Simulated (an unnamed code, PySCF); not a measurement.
Breaking the Na1–Na2 bond in Na2 (multiplicity 1 held). Energies count from the point at 3.056 Å.


R- and RO- levels are restricted; in cc, def2 and unpolarised 6-31G sets they are followed outwards from rest. U- levels take the lowest unrestricted solution at each point, which mixes spins at long bonds. Curves can end on different states.

Frozen-core correlation. Rows in 6-31G* carry no dispersion term and start afresh at each structure (6-31G* with six Cartesian d functions).

Run with the unnamed code (Gaussian basis) for Hartree–Fock, density functionals and correlated methods; PySCF for 6-31G* rows. Values without a source in brackets are computed.

**Question.** One of these levels gives 37.0 kJ/mol for the energy at R = 12.222 Å. Name it.
A) U-SCS-MP2/def2-TZVPP
B) R-HF/6-31G*
C) U-MP2/def2-TZVPP
D) R-r2SCAN/def2-TZVPP

**Answer.** A, U-SCS-MP2/def2-TZVPP. The others give 207.2 (R-HF/6-31G*), 124.6 (R-r2SCAN/def2-TZVPP), 31.2 (U-MP2/def2-TZVPP)

Doubts at one or more of the structures used: a restricted determinant that unrestricted orbitals would lower (R-HF/6-31G*, R-r2SCAN/def2-TZVPP); a spin-contaminated determinant (U-MP2/def2-TZVPP, U-SCS-MP2/def2-TZVPP).

The unnamed code is an electronic-structure program.
